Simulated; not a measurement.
Program: an electronic-structure code.

Input file:

```yaml
crystal:
  periodic: [false, false, false]
  atoms:
    - { symbol: C, position_ang: [-1.192663, 0.566067, 0.912185] }
    - { symbol: "N", position_ang: [-0.409038, -0.522488, 0.37472] }
    - { symbol: C, position_ang: [0.586936, -0.285425, -0.514194] }
    - { symbol: "N", position_ang: [0.760322, 0.830111, -1.071356] }
    - { symbol: O, position_ang: [1.307372, -1.408056, -0.698474] }
    - { symbol: H, position_ang: [-2.016556, 0.14839, 1.476417] }
    - { symbol: H, position_ang: [-0.611736, 1.217409, 1.558818] }
    - { symbol: H, position_ang: [-1.587464, 1.159036, 0.101142] }
    - { symbol: H, position_ang: [-0.282918, -1.329191, 0.941977] }
    - { symbol: H, position_ang: [1.505691, 0.82134, -1.740828] }
    - { symbol: H, position_ang: [2.005454, -1.254193, -1.319808] }
basis:
  gaussian: { orbitals: "6-31G*" }
hamiltonian:
  xc: hf
neb:
  order_check: false
  images: 7
  f_tol: 0.5
  max_iterations: 8
  final_atoms:
    - { symbol: C, position_ang: [-1.192663, 0.566067, 0.912185] }
    - { symbol: "N", position_ang: [-0.409038, -0.522488, 0.37472] }
    - { symbol: C, position_ang: [0.586936, -0.285425, -0.514194] }
    - { symbol: "N", position_ang: [0.760322, 0.830111, -1.071356] }
    - { symbol: O, position_ang: [1.307372, -1.408056, -0.698474] }
    - { symbol: H, position_ang: [-2.016556, 0.14839, 1.476417] }
    - { symbol: H, position_ang: [-0.611736, 1.217409, 1.558818] }
    - { symbol: H, position_ang: [-1.587464, 1.159036, 0.101142] }
    - { symbol: H, position_ang: [-0.282918, -1.329191, 0.941977] }
    - { symbol: H, position_ang: [1.505691, 0.82134, -1.740828] }
    - { symbol: H, position_ang: [2.005454, -1.254193, -1.319808] }
  initial_path: idpp
```

Run as:

```bash
$ dft run input.yaml --threads 1 --pin off --max-ram 2048MiB --backend cpu --events-out ev --progress --plain --runs-dir out
```

What happens when this is run?

The input was rejected before any iteration.

```
Error: invalid value for `neb.final_atoms`: is identical to crystal.atoms — the two endpoints must differ for a path to exist
```

Time and hardware: the run behind this (11 atoms in its input) lasted 0.03 s of wall time on one thread of Arm Neoverse V1. The host was shared, so the time is rough. The program was a development build.
